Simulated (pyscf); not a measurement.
## Four-centre exchange: H₃C–SiH₂–Cl + H₂ → H₃C–SiH₂–Cl + H₂

Gas phase, singlet surface, charge 0. Bonds broken: C1–H9, H4–H10. Bonds formed: C1–H4, H9–H10. Optimised with ωB97X-D3(BJ)/def2-SVP in PySCF.

Transition state (Å):

```xyz
10

C     -1.0444     0.3261    -0.1438
Si     0.5856    -0.4873    -0.5952
Cl     0.3181    -2.5407    -0.5201
H     -2.5645     0.9312    -0.5129
H     -1.8421    -0.3615     0.1089
H     -1.0658     1.4089    -0.1695
H      1.6667    -0.1255     0.3619
H      1.0190    -0.1240    -1.9719
H     -2.1376     0.9734     0.9507
H     -2.9132     1.2265     0.3749
```

One imaginary mode, 2121i cm⁻¹; descent along it reached the two sides named.

```tsv
bond	change	reactant side (Å)	saddle	product side
C1–H9	breaks	1.103	1.677	3.8
H4–H10	breaks	0.758	0.998	2.7
C1–H4	forms	3.9	1.677	1.101
H9–H10	forms	2.8	0.999	0.762
```

Electronic energies relative to the separated reactants (kJ/mol):

```
level                   barrier  reaction energy  reverse barrier
----------------------  -------  ---------------  ---------------
ωB97X-D3(BJ)/def2-TZVP    504.8              0.0            504.8
PBE/def2-TZVP             445.5              0.0            445.5
r²SCAN/def2-TZVP          472.3              0.0            472.3
B3LYP-D3(BJ)/def2-TZVP    480.1              0.0            480.1
PBE0-D3(BJ)/def2-TZVP     474.8              0.0            474.8
M06-2X/def2-TZVP          505.9              0.0            505.9
ωB97M-D3(BJ)/def2-TZVP    488.1              0.0            488.1
HF/def2-TZVP              608.2              0.0            608.2
```

With ωB97M-D3(BJ)/def2-TZVP energies and thermal terms (ideal gas, 1 atm, RRHO with modes under 100 cm⁻¹ raised to 100, one conformer, R ln 2 for chiral ones without a mode under 150 cm⁻¹), in kJ/mol:

```csv
T (K),ΔH‡,ΔG‡,ΔH,ΔG
298,480.7,514.5,0.0,0.0
600,478.2,549.9,0.0,0.0
900,478.8,585.8,0.0,0.0
1200,480.7,621.2,0.0,0.0
```

The same reactants have a lower exit, to H₃C–SiH₃ + HCl (barrier +223.6 kJ/mol at ωB97M-D3(BJ)/def2-TZVP, against +488.1 kJ/mol here). Another saddle between the same species, by other bonds, lies lower (250.8 kJ/mol against 488.1 kJ/mol at ωB97M-D3(BJ)/def2-TZVP).
